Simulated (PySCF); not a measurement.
A molecule has these computed properties:

```
Item                                                                                                Value
---------------------------------------------------------------------------------------------  ----------
orbital gap (PBE/def2-TZVPD, PySCF; gas phase, geometry B3LYP-D3(BJ)/def2-SVP)                    5.38 eV
orbital gap (ωB97X/def2-TZVPD, PySCF; gas phase, geometry r2SCAN-D4/def2-SVP)                    10.86 eV
dipole moment (ωB97X/def2-TZVPD, PySCF; gas phase, geometry r2SCAN-D4/def2-SVP)                    0.00 D
mean static polarisability (ωB97X/def2-TZVPD, PySCF; gas phase, geometry r2SCAN-D4/def2-SVP)   52.0 bohr³
dipole moment (PBE/def2-TZVPD, PySCF; gas phase, geometry B3LYP-D3(BJ)/def2-SVP)                   0.00 D
mean static polarisability (PBE/def2-TZVPD, PySCF; gas phase, geometry B3LYP-D3(BJ)/def2-SVP)  56.9 bohr³
highest occupied level (ωB97X/def2-TZVPD, PySCF; gas phase, geometry r2SCAN-D4/def2-SVP)         -9.55 eV
highest occupied level (PBE/def2-TZVPD, PySCF; gas phase, geometry B3LYP-D3(BJ)/def2-SVP)        -6.04 eV
```

Problem. To which candidate do these values belong?
(A) Cl2Zn (SMILES [Cl][Zn][Cl])
(B) C2H6Zn (SMILES [CH3][Zn][CH3])
(C) CS (SMILES [C-]#[S+])
(D) ClZn+ (SMILES [Cl][Zn+])

Solution. B, C2H6Zn (SMILES [CH3][Zn][CH3]). The others differ: Cl2Zn (SMILES [Cl][Zn][Cl]) has highest occupied level -7.82 eV (PBE/def2-TZVPD, PySCF; gas phase, geometry PBE-D3(BJ)/def2-TZVP) and highest occupied level -11.64 eV (ωB97X/def2-TZVPD, PySCF; gas phase, geometry B3LYP-D3(BJ)/def2-TZVP); CS (SMILES [C-]#[S+]) has dipole moment 2.01 D (PBE/def2-TZVPD, PySCF; gas phase, geometry B3LYP-D3(BJ)/def2-TZVPD) and mean static polarisability 29.1 bohr³ (PBE/def2-TZVPD, PySCF; gas phase, geometry B3LYP-D3(BJ)/def2-TZVPD); ClZn+ (SMILES [Cl][Zn+]) has orbital gap 1.70 eV (PBE/def2-TZVPD, PySCF; gas phase, geometry B3LYP-D3(BJ)/def2-TZVP) and highest occupied level -13.79 eV (PBE/def2-TZVPD, PySCF; gas phase, geometry B3LYP-D3(BJ)/def2-TZVP).
